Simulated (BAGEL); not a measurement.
**HF/def2-SVP (density fitting with qzvpp-jkfit) run of C2H3N3 (1H-1,2,3-triazole)**

What is the vertical ionisation energy of C2H3N3 (1H-1,2,3-triazole) at HF/def2-SVP (density fitting with qzvpp-jkfit)? 

Program for the calculation: BAGEL 1.2.2.

### 1 The system as given

The species is C2H3N3 (8 atoms), meant as a singlet with charge 0. As SMILES, `c1c[nH]nn1`. The coordinates come from a GFN2-xTB relaxation.

Bond lengths: C1–C2 1.374 Å, C2–N3 1.353 Å, N3–N4 1.329 Å, C1–N5 1.348 Å, N4–N5 1.274 Å, C1–H6 1.069 Å, C2–H7 1.069 Å, N3–H8 1.008 Å. Some angles: C1–C2–N3 103.8°, C2–C1–N5 108.0°, C2–N3–N4 110.2°, N3–N4–N5 108.5°, C1–N5–N4 109.4°, C1–C2–H7 133.0°, N3–C2–H7 123.2°, C2–C1–H6 130.3°, N5–C1–H6 121.7°, C2–N3–H8 128.6°.

### 2 A single-point energy at HF/def2-SVP (density fitting with qzvpp-jkfit)

The input, input.json:

```json
{ "bagel" : [

{
  "title" : "molecule",
  "basis" : "svp",
  "df_basis" : "qzvpp-jkfit",
  "angstrom" : "true",
  "geometry" : [
    { "atom" : "C", "xyz" : [   -0.278470,    1.052000,    0.026660 ] },
    { "atom" : "C", "xyz" : [    0.433470,    0.037910,    0.621550 ] },
    { "atom" : "N", "xyz" : [    0.178370,   -1.035920,   -0.160320 ] },
    { "atom" : "N", "xyz" : [   -0.631060,   -0.695660,   -1.158470 ] },
    { "atom" : "N", "xyz" : [   -0.905270,    0.544010,   -1.053160 ] },
    { "atom" : "H", "xyz" : [   -0.374290,    2.081430,    0.299710 ] },
    { "atom" : "H", "xyz" : [    1.061920,   -0.002980,    1.485360 ] },
    { "atom" : "H", "xyz" : [    0.515330,   -1.980790,   -0.061340 ] }
  ]
},
{ "title" : "hf" },
{ "title" : "print", "file" : "orbitals.molden", "orbitals" : "true" }

]}
```

Started as:

```console
$ BAGEL_NUM_THREADS=1 BAGEL input.json > input.out
```

Output:

```text
* using 1 threads per process

  ===============================================================
  ===============================================================

  *** Geometry ***

  { "atom" : "C", "xyz" : [     -0.526232,      1.987992,      0.050380 ] },
  { "atom" : "C", "xyz" : [      0.819140,      0.071640,      1.174559 ] },
  { "atom" : "N", "xyz" : [      0.337070,     -1.957605,     -0.302961 ] },
  { "atom" : "N", "xyz" : [     -1.192531,     -1.314607,     -2.189191 ] },
  { "atom" : "N", "xyz" : [     -1.710712,      1.028030,     -1.990184 ] },
  { "atom" : "H", "xyz" : [     -0.707306,      3.933333,      0.566370 ] },
  { "atom" : "H", "xyz" : [      2.006738,     -0.005631,      2.806924 ] },
  { "atom" : "H", "xyz" : [      0.973833,     -3.743151,     -0.115916 ] },

  Number of auxiliary basis functions:      435

  Since a DF basis is specified, we compute 2- and 3-index integrals:
    o Being stored without compression. Storage requirement is 0.025 GB

  Number of basis functions:       85
  Number of electrons      :       36

    * METHOD: MOLECULE                             0.41

  *** RHF ***

  === Nuclear Repulsion ===
   166.4544973201

      * DIIS with orbital gradients will be used.

  === RHF iteration (svp) ===
      0       -240.47043541          0.01225537           0.11
      1       -240.56579691          0.00583586           0.09
      2       -240.58031859          0.00208165           0.12
      3       -240.58304421          0.00070440           0.11
      4       -240.58332035          0.00016168           0.10
      5       -240.58336423          0.00008095           0.10
      6       -240.58337490          0.00004109           0.10
      7       -240.58337755          0.00001397           0.10
      8       -240.58337785          0.00000579           0.10
      9       -240.58337788          0.00000273           0.10
     10       -240.58337789          0.00000089           0.10
     11       -240.58337789          0.00000044           0.11
     12       -240.58337789          0.00000016           0.11
     13       -240.58337789          0.00000007           0.08
     14       -240.58337789          0.00000003           0.11
     15       -240.58337789          0.00000002           0.10
     16       -240.58337789          0.00000001           0.11
    * SCF iteration converged.

    * Permanent dipole moment:
           (   -1.119059,     0.509916,    -1.365910) a.u.

    * METHOD: HF                                   2.04

    * METHOD: PRINT                                0.02

  ===============================================================
```

Wall time 3 s (1 thread of Intel Xeon at 2.50GHz (Skylake/Cascade Lake), shared host); peak memory 0.1 GiB.

### 3 The doublet cation, same level

The input, calc.json:

```json
{ "bagel": [

{
  "title": "molecule",
  "basis": "svp",
  "df_basis": "qzvpp-jkfit",
  "angstrom": true,
  "geometry": [
    { "atom": "C", "xyz": [   -0.278470,    1.052000,    0.026660 ] },
    { "atom": "C", "xyz": [    0.433470,    0.037910,    0.621550 ] },
    { "atom": "N", "xyz": [    0.178370,   -1.035920,   -0.160320 ] },
    { "atom": "N", "xyz": [   -0.631060,   -0.695660,   -1.158470 ] },
    { "atom": "N", "xyz": [   -0.905270,    0.544010,   -1.053160 ] },
    { "atom": "H", "xyz": [   -0.374290,    2.081430,    0.299710 ] },
    { "atom": "H", "xyz": [    1.061920,   -0.002980,    1.485360 ] },
    { "atom": "H", "xyz": [    0.515330,   -1.980790,   -0.061340 ] }
  ]
},
{ "title": "uhf", "charge": 1, "nopen": 1 },
{ "title": "print", "file": "orbitals.molden", "orbitals": true }

]}
```

Started as:

```console
$ BAGEL_NUM_THREADS=1 BAGEL calc.json > calc.out
```

Output:

```text
* using 1 threads per process

  ===============================================================
  ===============================================================

  *** Geometry ***

  { "atom" : "C", "xyz" : [     -0.526232,      1.987992,      0.050380 ] },
  { "atom" : "C", "xyz" : [      0.819140,      0.071640,      1.174559 ] },
  { "atom" : "N", "xyz" : [      0.337070,     -1.957605,     -0.302961 ] },
  { "atom" : "N", "xyz" : [     -1.192531,     -1.314607,     -2.189191 ] },
  { "atom" : "N", "xyz" : [     -1.710712,      1.028030,     -1.990184 ] },
  { "atom" : "H", "xyz" : [     -0.707306,      3.933333,      0.566370 ] },
  { "atom" : "H", "xyz" : [      2.006738,     -0.005631,      2.806924 ] },
  { "atom" : "H", "xyz" : [      0.973833,     -3.743151,     -0.115916 ] },

  Number of auxiliary basis functions:      435

  Since a DF basis is specified, we compute 2- and 3-index integrals:
    o Being stored without compression. Storage requirement is 0.025 GB

  Number of basis functions:       85
  Number of electrons      :       36

    * METHOD: MOLECULE                             0.48

  *** Open-shell HF ***

  === Nuclear Repulsion ===
   166.4544973201

      * DIIS with orbital gradients will be used.

  === UHF iteration (svp) ===
      0       -240.14959715          0.02460800           0.19
      1       -240.24311511          0.01037053           0.19
      2       -240.25710855          0.00617704           0.18
      3       -240.26344171          0.00120388           0.19
      4       -240.26565601          0.00048826           0.18
      5       -240.26640433          0.00030110           0.13
      6       -240.26735051          0.00025437           0.16
      7       -240.26812755          0.00019092           0.23
      8       -240.26848551          0.00010083           0.22
      9       -240.26852578          0.00005568           0.23
     10       -240.26853581          0.00003433           0.24
     11       -240.26853733          0.00002630           0.23
     12       -240.26854239          0.00001331           0.22
     13       -240.26854478          0.00000862           0.18
     14       -240.26854611          0.00000415           0.20
     15       -240.26854646          0.00000215           0.20
     16       -240.26854653          0.00000112           0.20
     17       -240.26854655          0.00000108           0.19
     18       -240.26854655          0.00000085           0.19
     19       -240.26854656          0.00000070           0.18
     20       -240.26854656          0.00000044           0.18
     21       -240.26854656          0.00000032           0.18
     22       -240.26854656          0.00000028           0.19
     23       -240.26854656          0.00000022           0.18
     24       -240.26854656          0.00000014           0.18
     25       -240.26854656          0.00000006           0.18
     26       -240.26854656          0.00000003           0.19
     27       -240.26854656          0.00000002           0.18
     28       -240.26854656          0.00000001           0.19
     29       -240.26854656          0.00000001           0.21
     30       -240.26854656          0.00000001           0.21
    * SCF iteration converged.

    * S^2 (UHF) is 0.9315

    * Permanent dipole moment:
           (   -1.391532,     0.153505,    -1.888345) a.u.

    * METHOD: UHF                                  6.26

    * METHOD: PRINT                                0.02

  ===============================================================
```

It took 7.5 s on 1 thread of Intel Xeon at 2.50GHz (Skylake/Cascade Lake), shared host; peak memory 0.1 GiB.

### 4 Outcome

Level: HF/def2-SVP (density fitting with qzvpp-jkfit).

| quantity | value |
| --- | --- |
| singlet C2H3N3: total energy | -240.58338 Eh |
| singlet C2H3N3: dipole moment | 4.67 D |
| singlet C2H3N3: HOMO energy | -9.96 eV |
| singlet C2H3N3: LUMO energy | 4.09 eV |
| singlet C2H3N3: HOMO–LUMO gap | 14.05 eV |
| doublet cation: total energy | -240.26855 Eh |
| doublet cation: ⟨S²⟩ | 0.931 |
| vertical ionisation energy (to the doublet cation) | 8.567 eV |

What this shows: The vertical ionisation energy comes to 8.57 eV (827 kJ/mol). The negative HOMO energy of the first species, 9.96 eV, lies 1.40 eV above that difference. ⟨S²⟩ (doublet cation) is 0.93 where a pure doublet has 0.75: the reference is spin-contaminated.
